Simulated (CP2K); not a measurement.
**C2H3O (acetyl radical) at UPBE/DZVP-MOLOPT-SR-GTH (core potential)**

What is the vertical doublet–quartet gap of C2H3O (acetyl radical) at UPBE/DZVP-MOLOPT-SR-GTH (core potential)? 

Program for the calculation: CP2K 2026.2.

2 further runs of the same task are left out: 2 set aside as unsound or not needed.

**1. The system as given**

The species is C2H3O (6 atoms), meant as a doublet with charge 0. As SMILES, `C[C]=O`. Geometry: relaxed at PBE0-D4/def2-TZVP.

Bond lengths: C1–C2 1.497 Å, C2–O3 1.175 Å, C1–H4 1.091 Å, C1–H5 1.094 Å, C1–H6 1.092 Å. Angles: C1–C2–O3 129.3°, C2–C1–H4 108.7°, C2–C1–H5 111.4°, C2–C1–H6 108.4°, H4–C1–H5 110.6°, H4–C1–H6 107.1°, H5–C1–H6 110.5°.

**2. The energy at UPBE/DZVP-MOLOPT-SR-GTH (core potential)**

Input file molecule.xyz:

```xyz
6

C     -0.150600     0.360900    -0.246200
C     -0.095300    -0.937800     0.496900
O      0.811800    -1.439800     1.050900
H     -0.929700     0.983800     0.196900
H      0.814100     0.875700    -0.222400
H     -0.450200     0.157100    -1.276100
```

Input file mol.inp:

```
&GLOBAL
 PROJECT_NAME mol
 RUN_TYPE ENERGY
 PRINT_LEVEL MEDIUM
&END GLOBAL

&FORCE_EVAL
 METHOD QUICKSTEP
 &DFT
  BASIS_SET_FILE_NAME BASIS_MOLOPT
  POTENTIAL_FILE_NAME GTH_POTENTIALS
  MULTIPLICITY 2
  SPIN_POLARIZED T
  &QS
   METHOD GPW
   EPS_DEFAULT 1.0E-10
  &END QS
  &MGRID
   CUTOFF 400
   REL_CUTOFF 50
   NGRIDS 4
  &END MGRID
  &POISSON
   PERIODIC NONE
   POISSON_SOLVER MULTIPOLE
  &END POISSON
  &SCF
   SCF_GUESS ATOMIC
   EPS_SCF 1.0E-06
   MAX_SCF 80
   ADDED_MOS 10
   &DIAGONALIZATION
    ALGORITHM STANDARD
   &END DIAGONALIZATION
   &MIXING
    METHOD DIRECT_P_MIXING
    ALPHA 0.4
   &END MIXING
  &END SCF
  &XC
   &XC_FUNCTIONAL PBE
   &END XC_FUNCTIONAL
  &END XC
  &PRINT
   &MOMENTS
    PERIODIC F
    REFERENCE COM
    MAX_MOMENT 1
   &END MOMENTS
   &MO ON
    ENERGIES T
    OCCUPATION_NUMBERS T
    NDIGITS 6
    &EACH
     QS_SCF 0
    &END EACH
    ADD_LAST NUMERIC
   &END MO
   &HIRSHFELD OFF
   &END HIRSHFELD
  &END PRINT
 &END DFT
 &SUBSYS
  &CELL
   ABC 8.7 9.4 9.3
   PERIODIC NONE
  &END CELL
  &TOPOLOGY
   COORD_FILE_NAME molecule.xyz
   COORD_FILE_FORMAT XYZ
   &CENTER_COORDINATES
   &END CENTER_COORDINATES
  &END TOPOLOGY
  &KIND C
   BASIS_SET DZVP-MOLOPT-SR-GTH-q4
   POTENTIAL GTH-PBE-q4
  &END KIND
  &KIND O
   BASIS_SET DZVP-MOLOPT-SR-GTH-q6
   POTENTIAL GTH-PBE-q6
  &END KIND
  &KIND H
   BASIS_SET DZVP-MOLOPT-SR-GTH-q1
   POTENTIAL GTH-PBE-q1
  &END KIND
 &END SUBSYS
&END FORCE_EVAL
```

The run is started by

```bash
$ OMP_NUM_THREADS=1 cp2k.psmp -i mol.inp > mol.out 2>&1
```

The program printed:

```text
CP2K| version string:                                       CP2K version 2026.2
[...]
 GLOBAL| Method name                                                        CP2K
[...]
 GLOBAL| Run type                                                         ENERGY
[...]
 DFT| Spin unrestricted (spin-polarized) Kohn-Sham calculation               UKS
 DFT| Multiplicity                                                             2
[...]
 DFT| Charge                                                                   0
[...]
 FUNCTIONAL| PBE:
 QS| Method:                                                                 GPW
[...]
 QS| Density cutoff [a.u.]:                                                200.0
[...]
 QS| Relative density cutoff [a.u.]:                                        25.0
[...]
                             - Atoms:                                          6
[...]
                             - Spherical basis functions:                     54
[...]
 Number of electrons:                                                          9
[...]
     1 P_Mix/Diag. 0.40E+00    1.2     0.48780912       -28.5441711133 -2.85E+01
[...]
    16 DIIS/Diag.  0.42E-06    1.3     0.00000069       -29.1144349969 -5.06E-12
  *** SCF run converged in    16 steps ***
[...]
  Overlap energy of the core charge distribution:               0.00000202500703
  Self energy of the core charge distribution:                -72.42764480913748
  Core Hamiltonian energy:                                     21.63998855177803
  Hartree energy:                                              29.67515253224505
  Exchange-correlation energy:                                 -8.00193329678419
  Total energy:                                               -29.11443499689155
[...]
  Ideal and single determinant S**2 :                    0.750000       0.752315
[...]
                     Mulliken Population Analysis
 #  Atom  Element  Kind  Atomic population (alpha,beta) Net charge  Spin moment
       1     C        1         2.194786     2.094023    -0.288808     0.100763
       2     C        1         2.179786     1.553228     0.266987     0.626558
       3     O        2         3.261777     3.005168    -0.266946     0.256609
       4     H        3         0.449071     0.454113     0.096815    -0.005042
       5     H        3         0.465761     0.439509     0.094731     0.026252
       6     H        3         0.448819     0.453959     0.097222    -0.005140
 # Total charge and spin        9.000000     8.000000     0.000000     1.000000
[...]
  Dipole moment [Debye]
    X= -0.8498926E+00 Y=  0.1890593E+01 Z= -0.1317466E+01  Total=      2.4560891
 ENERGY| Total FORCE_EVAL ( QS ) energy [hartree]            -29.114434996891550
[...]
```

It took 21 s on 1 thread of Arm Neoverse V2, shared host; peak memory 0.84 GiB.

**3. The quartet at the same level**

Input file molecule.inp:

```
&GLOBAL
 PROJECT_NAME molecule
 RUN_TYPE ENERGY
 PRINT_LEVEL MEDIUM
&END GLOBAL
&FORCE_EVAL
 METHOD Quickstep
 &DFT
  BASIS_SET_FILE_NAME BASIS_MOLOPT
  POTENTIAL_FILE_NAME GTH_POTENTIALS
  MULTIPLICITY 4
  UKS T
  &QS
   METHOD GPW
   EPS_DEFAULT 1.0E-10
  &END QS
  &MGRID
   CUTOFF 400
   REL_CUTOFF 50
   NGRIDS 4
  &END MGRID
  &POISSON
   PERIODIC NONE
   POISSON_SOLVER MULTIPOLE
  &END POISSON
  &SCF
   SCF_GUESS ATOMIC
   EPS_SCF 1.0E-06
   MAX_SCF 30
   &OT
    MINIMIZER DIIS
    PRECONDITIONER FULL_ALL
   &END OT
   &OUTER_SCF
    EPS_SCF 1.0E-06
    MAX_SCF 8
   &END OUTER_SCF
  &END SCF
  &XC
   &XC_FUNCTIONAL PBE
   &END XC_FUNCTIONAL
  &END XC
  &PRINT
   &MOMENTS
    PERIODIC F
    REFERENCE COM
    MAX_MOMENT 1
   &END MOMENTS
   &MO_CUBES
    NLUMO 1
    NHOMO -1
    WRITE_CUBE F
   &END MO_CUBES
   &HIRSHFELD OFF
   &END HIRSHFELD
  &END PRINT
 &END DFT
 &SUBSYS
  &CELL
   ABC 8.7 9.4 9.3
   PERIODIC NONE
  &END CELL
  &COORD
   C     -0.150600     0.360900    -0.246200
   C     -0.095300    -0.937800     0.496900
   O      0.811800    -1.439800     1.050900
   H     -0.929700     0.983800     0.196900
   H      0.814100     0.875700    -0.222400
   H     -0.450200     0.157100    -1.276100
  &END COORD
  &TOPOLOGY
   &CENTER_COORDINATES
   &END CENTER_COORDINATES
  &END TOPOLOGY
  &KIND C
   BASIS_SET DZVP-MOLOPT-SR-GTH-q4
   POTENTIAL GTH-PBE-q4
  &END KIND
  &KIND O
   BASIS_SET DZVP-MOLOPT-SR-GTH-q6
   POTENTIAL GTH-PBE-q6
  &END KIND
  &KIND H
   BASIS_SET DZVP-MOLOPT-SR-GTH-q1
   POTENTIAL GTH-PBE-q1
  &END KIND
 &END SUBSYS
&END FORCE_EVAL
```

The run is started by

```bash
$ OMP_NUM_THREADS=1 cp2k.psmp molecule.inp > molecule.out
```

The program printed:

```text
CP2K| version string:                                       CP2K version 2026.2
[...]
 GLOBAL| Method name                                                        CP2K
[...]
 GLOBAL| Run type                                                         ENERGY
[...]
 DFT| Spin unrestricted (spin-polarized) Kohn-Sham calculation               UKS
 DFT| Multiplicity                                                             4
[...]
 DFT| Charge                                                                   0
[...]
 FUNCTIONAL| PBE:
 QS| Method:                                                                 GPW
[...]
 QS| Density cutoff [a.u.]:                                                200.0
[...]
 QS| Relative density cutoff [a.u.]:                                        25.0
[...]
                             - Atoms:                                          6
[...]
                             - Spherical basis functions:                     54
[...]
 Number of electrons:                                                         10
[...]
     1 OT DIIS     0.15E+00    1.2     0.20464775       -25.4946883791 -2.55E+01
[...]
    17 OT DIIS     0.15E+00    1.3     0.00000050       -28.8838755183 -5.24E-10
  *** SCF run converged in    17 steps ***
[...]
  Overlap energy of the core charge distribution:               0.00000202500703
  Self energy of the core charge distribution:                -72.42764480913748
  Core Hamiltonian energy:                                     22.04343352719757
  Hartree energy:                                              29.57375966405282
  Exchange-correlation energy:                                 -8.07342592546181
  Total energy:                                               -28.88387551834185
[...]
                     Mulliken Population Analysis
 #  Atom  Element  Kind  Atomic population (alpha,beta) Net charge  Spin moment
       1     C        1         2.213953     2.055727    -0.269680     0.158225
       2     C        1         2.762158     1.116138     0.121704     1.646020
       3     O        2         3.585605     2.545818    -0.131423     1.039787
       4     H        3         0.480885     0.427024     0.092091     0.053862
       5     H        3         0.476208     0.428592     0.095200     0.047616
       6     H        3         0.481190     0.426700     0.092110     0.054490
 # Total charge and spin       10.000000     7.000000     0.000000     3.000000
[...]
  Dipole moment [Debye]
    X= -0.4465633E+00 Y=  0.1300428E+01 Z= -0.8673853E+00  Total=      1.6256961
[...]
 HOMO - LUMO gap [eV] :    1.158264
 ENERGY| Total FORCE_EVAL ( QS ) energy [hartree]            -28.883875518341853
[...]
```

Run time: 62 s. Hardware: 1 thread of Arm Neoverse V2, shared host; peak memory 0.84 GiB.

**4. Outcome**

Level: UPBE/DZVP-MOLOPT-SR-GTH (core potential).

```
                                        quantity         value
                           doublet: total energy  -29.11443 Eh
                          doublet: dipole moment        2.46 D
     doublet: HOMO energy (highest over α and β)      -3.92 eV
      doublet: LUMO energy (lowest over α and β)      -1.89 eV
                                   doublet: ⟨S²⟩         0.752
                           quartet: total energy  -28.88388 Eh
                          quartet: dipole moment        1.63 D
     quartet: HOMO energy (highest over α and β)      -2.01 eV
                                   quartet: ⟨S²⟩         3.755
vertical energy of the quartet above the doublet      6.274 eV
```

What this shows: At this shape the quartet lies 6.27 eV (145 kcal/mol) above the doublet.
